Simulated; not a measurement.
Job for the program: R-r2SCAN/def2-TZVPPD on H2O (SMILES O). Files ending in .json are basis or fitting sets from the Basis Set Exchange.

Input:
```yaml
crystal:
  periodic: [false, false, false]
  atoms:
    - {symbol: O, position_ang: [0.00035071, 0.48345160, -0.13920918]}
    - {symbol: H, position_ang: [0.20934145, -0.13535940, 0.57280373]}
    - {symbol: H, position_ang: [-0.43860270, -0.04081437, -0.81579487]}
basis:
  gaussian:
    orbitals: def2-TZVPPD.json
hamiltonian:
  xc: {name: r2SCAN}
scf: {lower_state_search: off}
```

The head of its log:

```
WARN dft: RAYON_NUM_THREADS=1 ignored (pool sized by the plan → 1); use --threads N
Functional definition: r2SCAN
these checks for a lower state are left out or cut short: stability, starts, cluster_reference, orbital_swaps, neighbouring_geometries, increment
integrals: 0.01 GiB planned
302 factors; their error is unknown
mean field: 0.12 GiB planned
mean field evaluation 1: about -2074.8454 eV, gradient 5.5e1 eV
mean field evaluation 2: about -2060.5481 eV, gradient 1.0e2 eV
```

Predict the final total energy.

-76.4255 hartree.
